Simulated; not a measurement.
For 1T (CdI2-type) TaS2, PBE (plane waves, PAW) gives:

```
Property                          Value
------------------------------  -------
equilibrium lattice constant a  3.378 Å
c axis length                   6.831 Å
```

Q: What does HSE06 (PAW) give for the same quantities?

A: 
- lattice constant a: 3.357 Å (falls by 0.6 %)
- lattice parameter c: 6.617 Å (shrinks by 3.1 %)

Changes are worked out from the printed values.

Each level is at its own relaxed cell (PBE 22.50, HSE06 21.52 Å³/atom). Both are the undistorted three-atom cell, which leaves out the charge-density wave that 1T-TaS2 has already at room temperature and that locks in to the lattice on cooling. The k-mesh was 18×18×10 for PBE and 9×9×6 for HSE06, and the weakly bound c axis is the more sensitive to such settings.

Levels without +SOC leave out spin–orbit coupling, which shifts energies and cells of such heavy elements.

Caveats: the cell comes from a level without a dispersion term, which matters for the spacing of layers, chains or molecules (PBE, HSE06). The program's density-functional and Hartree–Fock values are scalar-relativistic unless marked +SOC, with PAW data made under PBE.
